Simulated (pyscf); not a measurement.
Structures and frequencies: ωB97X-D3(BJ)/def2-SVP in PySCF.

Problem. O=PH (SMILES O=P) + PH₃ (SMILES P) → O=P–PH₂ (SMILES O=PP) + H₂ (SMILES [H][H])
Surface: singlet. Broken: H–P, H–P. Formed: P–P, H–H. Give ΔE‡ and ΔE from ωB97M-D3(BJ)/def2-TZVP, relative to the separated reactants.

Solution. ΔE‡ = 1.06 eV, ΔE = -0.10 eV. Zero-point energy shifts the barrier by +0.02 eV. It is a four-centre exchange, with an imaginary mode of 1238i cm⁻¹. At the saddle there is also a short H–P contact that neither side keeps. The same reactants have a lower exit, to HO–PH–PH₂ (barrier +0.72 eV at ωB97M-D3(BJ)/def2-TZVP, against +1.06 eV here). This is the saddle that the search found; another between the same sides may lie lower.
